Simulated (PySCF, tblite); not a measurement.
# C₄H₁₁B: bond homolysis, part 3 of 4

tblite 0.8.0 and PySCF 2.14.0. Atoms count from 0. The steps go on from the part before.

### Step 19. Optimising the geometry at PBE0-D3(BJ)/def2-SVP

This step treats C2H6B radical, labelled `C[B]C` (the label fixes atoms and charge, not where charge and spin sit).

Job settings and geometry (Å):

```
{"job": {"xc": "PBE0", "basis": "def2-SVP", "d3": "d3bj", "grid": 1, "kind": "geom"}, "charge": 0, "multiplicity": 2}
B     -0.510378     0.442168    -0.181817
C     -1.389376     1.510809     0.543389
C     -1.071375    -0.768017    -0.994300
H     -2.333136     1.101605     0.914139
H     -1.650320     2.277957    -0.189135
H     -0.909578     2.030047     1.372800
H     -1.259400    -1.579441    -0.287743
H     -2.026835    -0.548275    -1.478218
H     -0.404670    -1.173059    -1.755086
```

Log:

```text
step   0  E = -104.39025362  max force = 0.009228
step   1  E = -104.39139110  max force = 0.003542
step   2  E = -104.39148406  max force = 0.001548
step   3  E = -104.39151945  max force = 0.000872
step   4  E = -104.39153966  max force = 0.001164
step   5  E = -104.39159235  max force = 0.002310
step   6  E = -104.39162701  max force = 0.001761
step   7  E = -104.39167289  max force = 0.000638
step   8  E = -104.39167926  max force = 0.000438
optimisation converged
```

It took 15 s on 1 thread of Intel Xeon Platinum 8488C, shared host.

Along the way:

```tsv
step	energy from step 0 (eV)	largest force component (eV/Å)
0	0.0000	0.4745
1	-0.0310	0.1821
2	-0.0335	0.0796
3	-0.0344	0.0448
4	-0.0350	0.0599
5	-0.0364	0.1188
6	-0.0374	0.0906
7	-0.0386	0.0328
8	-0.0388	0.0225
```

Close pairs (by a distance rule), those that changed most:

```tsv
bond	before (Å)	after (Å)	change (Å)
C2–H6	1.092	1.110	+0.017
C1–H4	1.092	1.109	+0.016
C1–H3	1.093	1.106	+0.012
C2–H7	1.093	1.105	+0.012
B0–C2	1.562	1.550	-0.012
B0–C1	1.562	1.551	-0.012
C1–H5	1.090	1.100	+0.010
C2–H8	1.090	1.100	+0.010
```

The end geometry:

```tsv
atom	x (Å)	y (Å)	z (Å)
B0	-0.5910	0.4824	-0.2308
C1	-1.4339	1.5056	0.5735
C2	-1.0534	-0.7590	-1.0350
H3	-2.4226	1.1257	0.8916
H4	-1.6268	2.3346	-0.1369
H5	-0.9169	1.9560	1.4338
H6	-1.0381	-1.5840	-0.2930
H7	-2.0915	-0.6941	-1.4096
H8	-0.3825	-1.0685	-1.8497
```

```tsv
at the end point	value
point group (found at 0.08 Å tolerance)	C2
rotational constants (GHz, main isotopes)	51.439, 7.254, 6.895
dipole moment (D)	1.09
⟨S²⟩	0.752
```

### Step 20. Single point (C₂H₅ radical): M06-2X/def2-TZVP

Geometry: PBE0-D3(BJ)/def2-SVP.

Job settings and geometry (Å):

```
{"job": {"kind": "sp", "xc": "M06-2X", "basis": "def2-TZVP", "grid": 3}, "charge": 0, "multiplicity": 2}
C      1.893288    -0.986890     0.036812
C      1.239147     0.197431     0.640745
H      1.381447    -1.924583     0.306335
H      2.944136    -1.099352     0.375329
H      1.930737    -0.922964    -1.062664
H      0.756626     0.136382     1.619631
H      1.354112     1.189978     0.197378
```

Log:

```text
coarse grid: 22720 points
cycle   1  E = -79.1209743941  dE = -3.076e-02  |g| = 1.328e-01  |ddm| = 1.169e+00
cycle   2  E = -79.1293626028  dE = -8.388e-03  |g| = 8.650e-02  |ddm| = 1.707e-01
cycle   3  E = -79.1332942194  dE = -3.932e-03  |g| = 2.217e-02  |ddm| = 6.611e-02
cycle   4  E = -79.1337089960  dE = -4.148e-04  |g| = 4.244e-03  |ddm| = 2.438e-02
cycle   5  E = -79.1337384810  dE = -2.948e-05  |g| = 1.748e-03  |ddm| = 7.988e-03
cycle   6  E = -79.1337409724  dE = -2.491e-06  |g| = 6.843e-04  |ddm| = 2.479e-03
final grid: 77280 points
cycle   7  E = -79.1341824849  dE = -3.407e-06  |g| = 1.051e-03  |ddm| = 5.936e-03
cycle   8  E = -79.1341827115  dE = -2.267e-07  |g| = 8.792e-04  |ddm| = 1.471e-03
cycle   9  E = -79.1341830702  dE = -3.587e-07  |g| = 8.524e-05  |ddm| = 4.961e-04
cycle  10  E = -79.1341830803  dE = -1.013e-08  |g| = 2.816e-05  |ddm| = 3.024e-04
cycle  11  E = -79.1341830811  dE = -7.264e-10  |g| = 1.380e-05  |ddm| = 5.686e-05
converged SCF energy = -79.1341830811
```

Run time: 5.3 s. Hardware: 1 thread of Intel Xeon Platinum 8488C, shared host.

### Step 21. Single point (C₂H₆B radical): M06-2X/def2-TZVP

Geometry: PBE0-D3(BJ)/def2-SVP.

Job settings and geometry (Å):

```
{"job": {"kind": "sp", "xc": "M06-2X", "basis": "def2-TZVP", "grid": 3}, "charge": 0, "multiplicity": 2}
B     -0.590956     0.482433    -0.230841
C     -1.433947     1.505597     0.573520
C     -1.053424    -0.758968    -1.034961
H     -2.422581     1.125695     0.891601
H     -1.626774     2.334648    -0.136944
H     -0.916870     1.956029     1.433755
H     -1.038107    -1.584001    -0.292998
H     -2.091471    -0.694065    -1.409620
H     -0.382473    -1.068527    -1.849691
```

Log:

```text
coarse grid: 30376 points
cycle   1  E = -104.5473919261  dE =  1.415e-01  |g| = 2.172e-01  |ddm| = 1.662e+00
cycle   2  E = -104.5649534174  dE = -1.756e-02  |g| = 1.550e-01  |ddm| = 3.880e-01
cycle   3  E = -104.5775886447  dE = -1.264e-02  |g| = 2.626e-02  |ddm| = 2.075e-01
cycle   4  E = -104.5783121429  dE = -7.235e-04  |g| = 4.907e-03  |ddm| = 9.568e-02
cycle   5  E = -104.5783515291  dE = -3.939e-05  |g| = 2.043e-03  |ddm| = 2.160e-02
cycle   6  E = -104.5783571353  dE = -5.606e-06  |g| = 6.669e-04  |ddm| = 1.143e-02
final grid: 101136 points
cycle   7  E = -104.5790700222  dE = -6.253e-06  |g| = 1.036e-03  |ddm| = 9.680e-03
cycle   8  E = -104.5790703869  dE = -3.648e-07  |g| = 8.261e-04  |ddm| = 1.790e-03
cycle   9  E = -104.5790707222  dE = -3.353e-07  |g| = 1.114e-04  |ddm| = 5.634e-04
cycle  10  E = -104.5790707403  dE = -1.812e-08  |g| = 4.191e-05  |ddm| = 3.793e-04
cycle  11  E = -104.5790707423  dE = -1.960e-09  |g| = 1.426e-05  |ddm| = 1.419e-04
converged SCF energy = -104.5790707423
```

Run time: 11 s. Hardware: 1 thread of Intel Xeon Platinum 8488C, shared host.

### Step 22. Optimising the geometry with GFN2-xTB

This step treats C₃H₈B radical, labelled `C[B]CC` (the label fixes atoms and charge, not where charge and spin sit).

Job settings and geometry (Å):

```
{"job": {"kind": "relax", "xc": "GFN2-xTB", "basis": "xTB"}, "charge": 0, "multiplicity": 2}
C      1.863700    -0.994800     0.020700
C      0.987500     0.179200     0.505400
B     -0.472200     0.302600     0.025600
C     -1.105000    -0.724800    -0.998300
H      1.391100    -1.964500     0.289700
H      2.850900    -0.984400     0.445900
H      1.958500    -0.959000    -1.080800
H      0.955000     0.175700     1.640800
H      1.499300     1.134000     0.313800
H     -1.082400    -1.745400    -0.509200
H     -2.142500    -0.540500    -1.302600
H     -0.475700    -0.835500    -1.876800
```

Log:

```text
step      E/eV     max force
  0    -316.06544    1.588
  1    -316.14550    0.468
  2    -316.15800    0.260
  3    -316.16481    0.220
  4    -316.16909    0.181
  5    -316.17158    0.133
  6    -316.17394    0.107
  7    -316.17506    0.083
  8    -316.17565    0.074
  9    -316.17605    0.056
 10    -316.17641    0.051
 11    -316.17668    0.041
 12    -316.17688    0.036
 13    -316.17704    0.034
 14    -316.17719    0.032
 15    -316.17734    0.036
 16    -316.17747    0.033
 17    -316.17756    0.024
 18    -316.17763    0.024
 19    -316.17769    0.020
 20    -316.17774    0.019
 21    -316.17779    0.022
 22    -316.17783    0.018
 23    -316.17788    0.024
 24    -316.17795    0.027
 25    -316.17805    0.025
 26    -316.17816    0.024
 27    -316.17823    0.020
 28    -316.17828    0.017
 29    -316.17833    0.019
 30    -316.17837    0.019
 31    -316.17840    0.009
```

Relaxation path:

```tsv
step	energy from step 0 (eV)	largest force (eV/Å)
0	0.0000	1.5884
1	-0.0801	0.4677
2	-0.0926	0.2597
3	-0.0994	0.2202
4	-0.1036	0.1808
5	-0.1061	0.1328
6	-0.1085	0.1070
7	-0.1096	0.0830
8	-0.1102	0.0742
9	-0.1106	0.0564
10	-0.1110	0.0511
11	-0.1112	0.0411
12	-0.1114	0.0365
13	-0.1116	0.0341
14	-0.1117	0.0320
15	-0.1119	0.0365
16	-0.1120	0.0326
17	-0.1121	0.0239
18	-0.1122	0.0239
19	-0.1122	0.0201
20	-0.1123	0.0193
21	-0.1123	0.0219
22	-0.1124	0.0184
23	-0.1124	0.0244
24	-0.1125	0.0275
25	-0.1126	0.0255
26	-0.1127	0.0236
27	-0.1128	0.0197
28	-0.1128	0.0168
29	-0.1129	0.0187
30	-0.1129	0.0188
31	-0.1130	0.0090
```

Distances of close pairs at the start and the end, largest changes first:

```tsv
bond	before (Å)	after (Å)	change (Å)
C1–H7	1.136	1.096	-0.040
C3–H9	1.132	1.092	-0.040
C0–H4	1.112	1.088	-0.024
C1–B2	1.541	1.564	+0.023
B2–C3	1.583	1.560	-0.023
C0–H6	1.106	1.088	-0.018
C0–H5	1.075	1.089	+0.014
C3–H10	1.097	1.090	-0.007
```

The end geometry stands in the next job.

### Step 23. Harmonic vibrations with GFN2-xTB

Job settings and geometry (Å):

```
{"job": {"kind": "ir", "xc": "GFN2-xTB", "basis": "xTB"}, "charge": 0, "multiplicity": 2}
C      1.866563    -0.984743     0.034143
C      1.006588     0.189531     0.536665
B     -0.456265     0.259056    -0.013381
C     -1.125907    -0.751296    -0.995239
H      1.408001    -1.934886     0.299478
H      2.862807    -0.951289     0.473525
H      1.969719    -0.946039    -1.048091
H      0.984487     0.148700     1.631636
H      1.535066     1.120828     0.304217
H     -1.137538    -1.746298    -0.544847
H     -2.149224    -0.524272    -1.293525
H     -0.536159    -0.836810    -1.910393
```

Log:

```text
mode    cm-1     km/mol
  1      31.7      5.53
  2      70.5      0.12
  3     184.0      0.32
  4     243.1      0.30
  5     433.9      1.73
  6     621.5     10.62
  7     691.4     52.15
  8     785.8      1.55
  9     914.8     28.86
 10     961.1     10.06
 11     991.3     22.45
 12    1047.8     10.00
 13    1148.0    130.73
 14    1229.2      5.60
 15    1295.1      5.69
 16    1365.6     15.87
 17    1404.6      0.17
 18    1455.4     10.75
 19    1466.8      2.33
 20    1486.4      1.15
 21    1510.5      1.25
 22    1511.8      2.01
 23    2919.5     45.04
 24    2943.4     35.70
 25    2961.0     16.21
 26    2964.3     27.87
 27    2999.7     41.99
 28    3004.9     62.39
 29    3027.9     55.05
 30    3033.1     29.40
ZPE 267.389  H(298)-E 286.824  G(298)-E 189.769 kJ/mol  S 325.53 J/(mol K)
```

Which atoms move in the most intense modes:

```tsv
cm⁻¹	km/mol	atoms
691	52.1	H9 19 %, H11 18 %, H7 11 %, H8 11 %
1148	130.7	B2 62 %, C3 13 %
2920	45.0	H7 49 %, H8 42 %
2943	35.7	H8 51 %, H7 44 %
3000	42.0	H10 85 %
3005	62.4	H5 90 %
3028	55.0	H4 49 %, H6 42 %
3033	29.4	H6 50 %, H4 44 %
```

### Step 24. Optimising the geometry at PBE0-D3(BJ)/def2-SVP

This step treats C₃H₈B radical, labelled `C[B]CC` (the label fixes atoms and charge, not where charge and spin sit).

The job, as its differences from that of step 23:

```diff
@@ -1,2 +1,2 @@
-{"job": {"kind": "ir", "xc": "GFN2-xTB", "basis": "xTB"}, "charge": 0, "multiplicity": 2}
+{"job": {"xc": "PBE0", "basis": "def2-SVP", "d3": "d3bj", "grid": 1, "kind": "geom"}, "charge": 0, "multiplicity": 2}
 C      1.866563    -0.984743     0.034143
```

Log:

```text
step   0  E = -143.62617475  max force = 0.011990
step   1  E = -143.62800750  max force = 0.001891
step   2  E = -143.62805949  max force = 0.000209
step   3  E = -143.62806756  max force = 0.000210
optimisation converged
```

It took 15 s on 1 thread of Intel Xeon Platinum 8488C, shared host.

Relaxation path:

```tsv
step	energy from step 0 (eV)	largest force component (eV/Å)
0	0.0000	0.6166
1	-0.0499	0.0972
2	-0.0513	0.0107
3	-0.0515	0.0108
```

Close pairs (by a distance rule), those that changed most:

```tsv
bond	before (Å)	after (Å)	change (Å)
C3–H9	1.092	1.108	+0.015
C3–H11	1.092	1.107	+0.015
C0–H4	1.088	1.101	+0.014
C0–H6	1.088	1.101	+0.013
C1–H8	1.096	1.108	+0.012
C0–H5	1.089	1.102	+0.012
C1–H7	1.096	1.108	+0.012
C0–C1	1.540	1.530	-0.010
```

The final coordinates are the input of the step that follows.

```tsv
at the end point	value
rotational constants (GHz, main isotopes)	15.026, 4.699, 3.832
dipole moment (D)	1.11
⟨S²⟩	0.752
```

### Step 25. Single point (C₃H₈B radical, C[B]CC): M06-2X/def2-TZVP

Geometry: PBE0-D3(BJ)/def2-SVP.

Job settings and geometry (Å):

```
{"job": {"kind": "sp", "xc": "M06-2X", "basis": "def2-TZVP", "grid": 3}, "charge": 0, "multiplicity": 2}
C      1.911548    -0.986237     0.025758
C      1.021117     0.150944     0.530087
B     -0.446808     0.209093     0.013356
C     -1.170155    -0.729719    -0.988766
H      1.490029    -1.970541     0.283868
H      2.924767    -0.941237     0.455581
H      2.018814    -0.958844    -1.069987
H      0.971804     0.155130     1.636510
H      1.471537     1.137537     0.303574
H     -1.192987    -1.743601    -0.543520
H     -2.197948    -0.448725    -1.258231
H     -0.571902    -0.829562    -1.914344
```

Log:

```text
coarse grid: 40496 points
cycle   1  E = -143.8474243020  dE =  2.759e-01  |g| = 2.281e-01  |ddm| = 1.792e+00
cycle   2  E = -143.8662760032  dE = -1.885e-02  |g| = 1.657e-01  |ddm| = 3.961e-01
cycle   3  E = -143.8807400208  dE = -1.446e-02  |g| = 3.249e-02  |ddm| = 1.998e-01
cycle   4  E = -143.8816365828  dE = -8.966e-04  |g| = 7.862e-03  |ddm| = 9.412e-02
cycle   5  E = -143.8816997644  dE = -6.318e-05  |g| = 3.853e-03  |ddm| = 2.100e-02
cycle   6  E = -143.8817126000  dE = -1.284e-05  |g| = 1.306e-03  |ddm| = 1.196e-02
cycle   7  E = -143.8817143715  dE = -1.771e-06  |g| = 3.712e-04  |ddm| = 4.841e-03
final grid: 134864 points
cycle   8  E = -143.8825577584  dE = -5.846e-06  |g| = 1.071e-03  |ddm| = 1.080e-02
cycle   9  E = -143.8825580359  dE = -2.775e-07  |g| = 9.179e-04  |ddm| = 1.929e-03
cycle  10  E = -143.8825584470  dE = -4.111e-07  |g| = 9.955e-05  |ddm| = 6.310e-04
cycle  11  E = -143.8825584609  dE = -1.395e-08  |g| = 4.379e-05  |ddm| = 3.812e-04
cycle  12  E = -143.8825584633  dE = -2.319e-09  |g| = 1.690e-05  |ddm| = 1.012e-04
converged SCF energy = -143.8825584633
```

Run time: 23 s. Hardware: 1 thread of Intel Xeon Platinum 8488C, shared host.

### Step 26. Relaxing the molecule with GFN2-xTB

This step treats C₄H₁₀B radical, labelled `C[CH]B(C)C` (the label fixes atoms and charge, not where charge and spin sit).

Job settings and geometry (Å):

```
{"job": {"kind": "relax", "xc": "GFN2-xTB", "basis": "xTB"}, "charge": 0, "multiplicity": 2}
C      1.863700    -0.994800     0.020700
C      0.987500     0.179200     0.505400
B     -0.472200     0.302600     0.025600
C     -1.367300     1.531100     0.510200
C     -1.105700    -0.743300    -0.966400
H      1.383300    -1.962400     0.269600
H      2.862300    -0.976900     0.443700
H      1.969500    -0.955800    -1.064800
H      1.499300     1.134000     0.313800
H     -2.318500     1.141200     0.971000
H     -1.682100     2.120200    -0.345800
H     -0.886000     2.173900     1.260200
H     -1.084200    -1.740400    -0.497900
H     -2.128200    -0.538500    -1.304600
H     -0.474700    -0.811900    -1.876100
```

Log:

```text
step      E/eV     max force
  0    -402.63164    2.626
  1    -402.78779    1.820
  2    -402.89432    0.993
  3    -402.94204    0.525
  4    -402.97687    0.446
  5    -402.99629    0.506
  6    -403.02418    0.477
  7    -403.04582    0.468
  8    -403.06110    0.333
  9    -403.07033    0.215
 10    -403.07696    0.171
 11    -403.08213    0.210
 12    -403.08619    0.145
 13    -403.08915    0.153
 14    -403.09192    0.150
 15    -403.09495    0.184
 16    -403.09783    0.178
 17    -403.10025    0.132
 18    -403.10245    0.114
 19    -403.10454    0.138
 20    -403.10623    0.089
 21    -403.10723    0.077
 22    -403.10783    0.068
 23    -403.10839    0.068
 24    -403.10898    0.069
 25    -403.10935    0.040
 26    -403.10954    0.031
 27    -403.10968    0.034
 28    -403.10984    0.033
 29    -403.10999    0.032
 30    -403.11011    0.025
 31    -403.11022    0.026
 32    -403.11039    0.034
 33    -403.11065    0.039
 34    -403.11093    0.041
 35    -403.11117    0.035
 36    -403.11135    0.034
 37    -403.11153    0.036
 38    -403.11173    0.034
 39    -403.11189    0.028
 40    -403.11201    0.027
 41    -403.11214    0.027
 42    -403.11233    0.033
 43    -403.11257    0.041
 44    -403.11278    0.035
 45    -403.11292    0.028
 46    -403.11304    0.026
 47    -403.11317    0.030
 48    -403.11330    0.030
 49    -403.11338    0.029
 50    -403.11345    0.027
 51    -403.11354    0.030
 52    -403.11366    0.031
 53    -403.11380    0.034
 54    -403.11392    0.026
 55    -403.11404    0.031
 56    -403.11421    0.037
 57    -403.11453    0.051
 58    -403.11514    0.081
 59    -403.11591    0.104
 60    -403.11660    0.084
 61    -403.11687    0.147
 62    -403.11799    0.061
 63    -403.11840    0.049
 64    -403.11909    0.061
 65    -403.11934    0.053
 66    -403.11979    0.043
 67    -403.12002    0.054
 68    -403.12032    0.055
 69    -403.12065    0.080
 70    -403.12104    0.052
 71    -403.12133    0.053
 72    -403.12162    0.040
 73    -403.12178    0.041
 74    -403.12224    0.037
 75    -403.12262    0.057
 76    -403.12271    0.089
 77    -403.12315    0.078
 78    -403.12342    0.036
 79    -403.12363    0.036
 80    -403.12377    0.024
 81    -403.12389    0.024
 82    -403.12398    0.023
 83    -403.12406    0.022
 84    -403.12418    0.031
 85    -403.12438    0.027
 86    -403.12457    0.037
 87    -403.12476    0.030
 88    -403.12498    0.036
 89    -403.12526    0.046
 90    -403.12563    0.058
 91    -403.12599    0.068
 92    -403.12646    0.091
 93    -403.12701    0.064
 94    -403.12839    0.070
 95    -403.12954    0.067
 96    -403.13138    0.134
 97    -403.13263    0.078
 98    -403.13300    0.067
 99    -403.13323    0.041
100    -403.13351    0.037
101    -403.13384    0.022
102    -403.13392    0.021
103    -403.13398    0.016
104    -403.13402    0.017
105    -403.13406    0.021
106    -403.13410    0.013
107    -403.13413    0.016
108    -403.13416    0.010
```

Relaxation path: (not every step is listed)

```tsv
step	energy from step 0 (eV)	largest force (eV/Å)
0	0.0000	2.6261
1	-0.1561	1.8196
2	-0.2627	0.9929
3	-0.3104	0.5254
4	-0.3452	0.4458
5	-0.3646	0.5058
6	-0.3925	0.4771
7	-0.4142	0.4675
8	-0.4295	0.3332
17	-0.4686	0.1317
26	-0.4779	0.0312
35	-0.4795	0.0351
44	-0.4811	0.0354
53	-0.4822	0.0341
62	-0.4864	0.0610
71	-0.4897	0.0534
80	-0.4921	0.0244
89	-0.4936	0.0461
98	-0.5014	0.0673
103	-0.5023	0.0160
104	-0.5024	0.0166
105	-0.5024	0.0214
106	-0.5025	0.0135
107	-0.5025	0.0157
108	-0.5025	0.0102
```

Close pairs (by a distance rule), those that changed most:

```tsv
bond	before (Å)	after (Å)	change (Å)
C0–C1	1.543	1.479	-0.064
C3–H9	1.127	1.089	-0.038
C1–B2	1.541	1.516	-0.025
C0–H5	1.109	1.086	-0.023
C4–H14	1.109	1.089	-0.020
C1–H8	1.100	1.086	-0.014
B2–C4	1.575	1.589	+0.014
C4–H12	1.102	1.091	-0.011
```

The final coordinates are the input of the step that follows.

### Step 27. Vibrational analysis with GFN2-xTB

Job settings and geometry (Å):

```
{"job": {"kind": "ir", "xc": "GFN2-xTB", "basis": "xTB"}, "charge": 0, "multiplicity": 2}
C      1.912291    -0.895526    -0.106201
C      1.004217     0.230087     0.204341
B     -0.486606     0.294326    -0.064956
C     -1.327942     1.532178     0.459887
C     -1.217252    -0.863648    -0.870488
H      1.381054    -1.741532    -0.532414
H      2.442149    -1.222046     0.793405
H      2.686459    -0.571479    -0.808962
H      1.513308     1.069728     0.667663
H     -2.236536     1.217108     0.970720
H     -1.659029     2.140702    -0.382376
H     -0.777846     2.185982     1.133416
H     -1.237473    -1.779541    -0.278808
H     -2.247603    -0.625727    -1.123169
H     -0.702402    -1.112344    -1.797549
```

Log:

```text
mode    cm-1     km/mol
  1      43.9      0.50
  2      65.9      2.03
  3     100.8      0.76
  4     106.3      3.81
  5     201.6      0.61
  6     287.7      0.05
  7     324.0      0.90
  8     427.4      0.75
  9     625.0      2.34
 10     682.8      1.23
 11     726.6      2.21
 12     858.9      8.67
 13     865.7    116.47
 14     871.6     14.95
 15     935.1      3.31
 16     996.4     47.59
 17    1099.5    153.14
 18    1151.3     59.54
 19    1242.2     68.16
 20    1372.7     10.75
 21    1376.3     18.94
 22    1386.3     27.99
 23    1392.1      5.92
 24    1452.9      4.93
 25    1472.4     17.31
 26    1493.1      1.33
 27    1498.8      0.74
 28    1501.4      2.78
 29    1508.8      0.39
 30    2924.1     17.03
 31    2954.4     23.41
 32    2989.6      2.63
 33    2992.5     72.13
 34    3011.0     16.97
 35    3015.0     31.35
 36    3018.1     55.51
 37    3027.9     58.11
 38    3039.4     49.38
 39    3054.6     37.71
ZPE 335.519  H(298)-E 359.967  G(298)-E 250.955 kJ/mol  S 365.63 J/(mol K)
```

Which atoms move in the most intense modes:

```tsv
cm⁻¹	km/mol	atoms
866	116.5	H12 19 %, B2 18 %
1100	153.1	B2 39 %, C1 17 %, C0 15 %
1151	59.5	B2 41 %, C1 18 %, H5 12 %, C0 11 %
1242	68.2	H8 51 %, B2 28 %
2992	72.1	H10 53 %, H12 30 %
3018	55.5	H9 64 %, H8 17 %
3028	58.1	H11 82 %
3039	49.4	H13 90 %
```

### Step 28. Optimising the geometry at PBE0-D3(BJ)/def2-SVP

This step treats C4H10B radical, labelled `C[CH]B(C)C` (the label fixes atoms and charge, not where charge and spin sit).

The job, as its differences from that of step 27:

```diff
@@ -1,2 +1,2 @@
-{"job": {"kind": "ir", "xc": "GFN2-xTB", "basis": "xTB"}, "charge": 0, "multiplicity": 2}
+{"job": {"xc": "PBE0", "basis": "def2-SVP", "d3": "d3bj", "grid": 1, "kind": "geom"}, "charge": 0, "multiplicity": 2}
 C      1.912291    -0.895526    -0.106201
```

Log:

```text
step   0  E = -182.90332421  max force = 0.018557
step   1  E = -182.90532399  max force = 0.002595
step   2  E = -182.90538820  max force = 0.000288
step   3  E = -182.90539849  max force = 0.000362
optimisation converged
```

Run time: 26 s. Hardware: 1 thread of Intel Xeon Platinum 8488C, shared host.

The steps of the relaxation:

```tsv
step	energy from step 0 (eV)	largest force component (eV/Å)
0	0.0000	0.9542
1	-0.0544	0.1334
2	-0.0562	0.0148
3	-0.0564	0.0186
```

Close pairs (by a distance rule), those that changed most:

```tsv
bond	before (Å)	after (Å)	change (Å)
C1–B2	1.516	1.545	+0.029
C3–H10	1.091	1.106	+0.016
C4–H12	1.091	1.106	+0.016
C3–H9	1.089	1.104	+0.015
C4–H14	1.089	1.104	+0.014
C1–H8	1.086	1.100	+0.014
C0–H5	1.086	1.099	+0.013
C4–H13	1.087	1.100	+0.013
```

The next job starts from the end point, and lists it.

```tsv
at the end point	value
point group (found at 0.08 Å tolerance)	C1
rotational constants (GHz, main isotopes)	7.171, 3.200, 2.307
dipole moment (D)	0.93
⟨S²⟩	0.753
```

(Continued in part 4 of 4.)
